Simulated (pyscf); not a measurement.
Single points on ωB97X-D3(BJ)/def2-SVP structures (PySCF, gas phase).

Question: For H₂N–SiH₂–OH + InH₃ → HO–SiH₂–NH–InH₂ + H₂, a four-centre exchange (singlet surface; H–N, H–In broken, In–N, H–H formed), PBE/def2-TZVP gives ΔE‡ = 16.3 kcal/mol and ΔE = -1.3 kcal/mol (zero: the separated reactants). In which direction and how far do PBE0-D3(BJ)/def2-TZVP, M06-2X/def2-TZVP, ωB97M-D3(BJ)/def2-TZVP move these?

Answer: PBE0-D3(BJ): ΔE‡ = 16.9 kcal/mol, ΔE = -2.1 kcal/mol; M06-2X: ΔE‡ = 15.6 kcal/mol, ΔE = -8.5 kcal/mol; ωB97M-D3(BJ): ΔE‡ = 21.2 kcal/mol, ΔE = -1.5 kcal/mol. PBE's barrier lies among them. Its reaction energy matches one of them and lies within about 7 kcal/mol of the others. On the reactant side the descent ends in an adduct with a In–N contact, 21.9 kcal/mol under the separated species and 37.7 kcal/mol under the saddle at ωB97X-D3(BJ)/def2-TZVP. On the product side the descent ends in a loose complex of H₂ with HO–SiH₂–NH–InH₂, 1.7 kcal/mol under the separated species and 25.2 kcal/mol under the saddle at ωB97X-D3(BJ)/def2-TZVP. What is counted as formed (In–N) is already present as a longer contact in the reactant adduct; forming that adduct is a step of its own. At the saddle there is also a short H–In contact that neither side keeps. At ωB97X-D3(BJ)/def2-TZVP the barrier from the zero used here is 15.9 kcal/mol. HO–SiH₂–NH–InH₂ is closed to a ring by a dative In–O contact within the molecule, which also brings In and Si close together. One saddle was located; it need not be the lowest between these sides. Elements past Kr carry the def2 core potentials, without spin-orbit coupling.
